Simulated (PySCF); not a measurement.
**CH3F3O: fluoroform and water**

A complex built from fluoroform and water; neutral, singlet.

Parts: 1 = fluoroform (FC(F)F), atoms 1–5; 2 = water (O), atoms 6–8.

```tsv
atom	part	x (Å)	y (Å)	z (Å)
F1	1	1.198	-0.590	-0.443
C2	1	0.001	-0.158	-0.037
F3	1	-0.919	-1.029	-0.460
F4	1	-0.010	-0.158	1.300
H5	1	-0.205	0.847	-0.427
O6	2	-0.652	2.809	-1.193
H7	2	-0.941	3.574	-0.690
H8	2	-0.659	3.083	-2.114
```

In these coordinates H5···O6 is 2.153 Å. Part 2 is then moved rigidly along that line, all else held; at short range other atoms may come into contact.

The starting structure comes from a short search with a few starts; no frequency run checks that it is a minimum, and another way of binding may lie lower.

These are computed values: PBE0-D3(BJ)/def2-SVPD interaction energy, counterpoise and uncorrected, gas phase (PySCF). Geometry: PBE0-D3(BJ)/def2-SVPD.

Energies in kcal/mol, cluster less frozen parts; CP is counterpoise-corrected. Electrostatic, Pauli, orbital and dispersion terms sum to the uncorrected value; Pauli holds the exchange-correlation of the frozen density too, and orbital the superposition error (at most 0.99 kcal/mol here).

Results

```csv
H5···O6 (Å),CP,electrostatic,Pauli,orbital,dispersion
1.722,-0.24,-12.90,18.94,-6.73,-0.55
1.830,-1.98,-10.06,12.70,-5.03,-0.51
1.938,-2.98,-7.98,8.48,-3.84,-0.47
2.045,-3.49,-6.46,5.64,-2.99,-0.44
2.153,-3.68,-5.33,3.73,-2.37,-0.40
2.261,-3.67,-4.48,2.46,-1.91,-0.37
2.368,-3.55,-3.83,1.60,-1.55,-0.34
2.691,-2.91,-2.58,0.38,-0.87,-0.26
3.229,-1.90,-1.58,-0.04,-0.37,-0.15
4.306,-0.84,-0.76,-0.02,-0.07,-0.05
6.459,-0.27,-0.26,0.00,0.00,-0.01
```

The 11 runs took 2.3 min in all, one thread each of Arm Neoverse N1 on a shared host, launched as `OMP_NUM_THREADS=1 python cluster_run.py task.json out`.
